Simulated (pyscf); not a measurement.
Single points on ωB97X-D3(BJ)/def2-SVP structures (PySCF, gas phase).

Estimate the classical barrier height and the reaction energy of `[CH3][OH]` + `[CH3][Zn][CH3]` → `[CH3][Zn][CH2][OH]` + `[CH4]` at ωB97M-D3(BJ)/def2-TZVP. The step runs on the singlet surface, breaks C–H, C–Zn and forms C–Zn, C–H; take the separated reactants as zero.

ΔE‡ = 230.2 kJ/mol, ΔE = +13.2 kJ/mol. Zero-point energy shifts the barrier by -9.5 kJ/mol. It is a four-centre exchange, in which hydrogen passes from the methanol carbon to a methyl group as zinc changes carbons, with an imaginary mode of 1497i cm⁻¹. On the reactant side the descent ends in a complex (not fully relaxed), 30.8 kJ/mol under the separated species and 257.5 kJ/mol under the saddle at ωB97X-D3(BJ)/def2-TZVP. At the saddle the hydrogen in transit also lies close to zinc, and there is a short O–Zn contact. One saddle was located; it need not be the lowest between these sides. Elements up to Kr have no core potential and no relativistic terms here.
